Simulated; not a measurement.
Input file:

```yaml
crystal:
  periodic: [false, false, false]
  atoms:
    - {symbol: Li, position_ang: [0.000000, 0.000000, 0.000000]}
    - {symbol: Be, position_ang: [0.000000, 0.000000, 5.368000]}
basis:
  gaussian: {orbitals: STO-3G}
total_charge: -1
correlation: {active_space: {window: {electrons: 2, orbitals: 3}, states: [{multiplicity: 1, weights: [1, 0.5, 1, 1]}], root: 2}}
```

```sh
$ dft run in.yaml --threads 1 --pin off --events-out ev --progress --plain --max-ram 2393MiB
```

The program prints:

```
137 factors; integrals over basis functions are off by at most 1.3e-7 eV
mean field evaluation 1: about -586.7979 eV, gradient 1.7e0 eV
mean field evaluation 2: about -586.7997 eV, gradient 1.7e0 eV
mean field evaluation 4: about -586.8616 eV, gradient 1.4e-1 eV
mean field evaluation 8: about -586.8617 eV, gradient 2.3e-6 eV
mean field -586.86167605 eV, -21.5667688057 hartree, gradient 7.1e-7 eV, S^2 0.000000; 0 other end points of the search recorded, 0 dependent functions left out
reference -586.86167605 eV, -21.5667688057 hartree; 4, 4 occupied and 6, 6 virtual orbitals, 137 factors
state -587.52945295 eV, -21.5913091543 hartree
state -583.25911426 eV, -21.4343771017 hartree
state -582.82437241 eV, -21.4184006335 hartree
state -582.02216827 eV, -21.3889201752 hartree
Total energy: -582.82437241 eV, -21.4184006335 hartree
```

Natural occupations, averaged over the states: 0.9462 0.6063 0.4475.

Ran on 1 thread of Arm Neoverse V2, shared host: 0.12 s wall, 0.2 GiB peak host memory.
